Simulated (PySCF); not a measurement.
# NO (nitric oxide): U-r2SCAN/def2-TZVPPD

What is the vertical ionisation energy of NO (nitric oxide) at U-r2SCAN/def2-TZVPPD? Input form: a Python script.

The results are computed with PySCF 2.14.0.

3 further runs of the same task are left out: 1 that didn't finish, 2 set aside as unsound or not needed. Runs told in other sessions of the task aren't counted.

**1. The structure to begin with**

NO has 2 atoms, charge 0, and is taken as a doublet. SMILES: `[N]=O`. Geometry: relaxed at GFN2-xTB.

Bond lengths: N1–O2 1.155 Å.

**2. A single-point energy at U-r2SCAN/def2-TZVPPD**

File run.py:

```python
from pyscf import gto, dft

mol = gto.M(
    atom='''
N     -0.926400     0.339111    -0.467386
O      0.926400    -0.339111     0.467386
''',
    basis='def2-tzvppd',
    unit='bohr',
    verbose=3,
    max_memory=1860,
    spin=1,
)

ks = dft.UKS(mol, xc='r2scan')
ks.conv_tol = 1e-10
ks.grids.level = 5
ks.kernel()
if not ks.converged:
    ks = ks.newton().run(ks.mo_coeff, ks.mo_occ)

energy = ks.e_tot
print('Final energy', energy)
```

The run is started by

```sh
$ OMP_NUM_THREADS=1 python run.py
```

The program printed:

```text
WARN: HOMO -0.132211589605348 >= LUMO -0.132211589605347

converged SCF energy = -129.882421789663  <S^2> = 0.75400147  2S+1 = 2.0039975
Final energy -129.8824217896626
```

Wall time 30 s (1 thread of Intel Xeon Platinum 8375C at 2.90GHz (Ice Lake), shared host); peak memory 0.4 GiB.

**3. The singlet cation**

File start.xyz:

```xyz
2
NO
N     -0.490230     0.179450    -0.247330
O      0.490230    -0.179450     0.247330
```

File job.py:

```python
from pyscf import gto, dft

mol = gto.M(
    atom='start.xyz',
    verbose=3,
    charge=1,
    basis='def2-tzvppd',
    max_memory=1860,
)

mf = dft.RKS(mol)
mf.xc = 'r2scan'
mf.conv_tol = 1e-10
mf.grids.level = 5
mf.kernel()
if not mf.converged:
    mf = mf.newton().run(mf.mo_coeff, mf.mo_occ)

etot = mf.e_tot
print('E(%s) = %.9f' % ('R2SCAN', etot))
```

The run is started by

```sh
$ OMP_NUM_THREADS=1 python job.py
```

The program printed:

```text
converged SCF energy = -129.509344273403
E(R2SCAN) = -129.509344273
```

It took 5.7 s on 1 thread of Intel Xeon Platinum 8375C at 2.90GHz (Ice Lake), shared host; peak memory 0.39 GiB.

**4. Results**

Level: U-r2SCAN/def2-TZVPPD.

| quantity | value |
| --- | --- |
| doublet NO: total energy | -129.88242 Eh |
| doublet NO: dipole moment | 0.14 D |
| doublet NO: HOMO energy (highest over α and β) | -5.01 eV |
| doublet NO: LUMO energy (lowest over α and β) | -4.02 eV |
| doublet NO: ⟨S²⟩ | 0.754 |
| singlet cation: total energy | -129.50934 Eh |
| singlet cation: HOMO energy | -23.55 eV |
| singlet cation: LUMO energy | -15.34 eV |
| singlet cation: HOMO–LUMO gap | 8.21 eV |
| vertical ionisation energy (to the singlet cation) | 10.152 eV |

In words: Removing an electron at fixed nuclei costs 10.15 eV (234 kcal/mol).
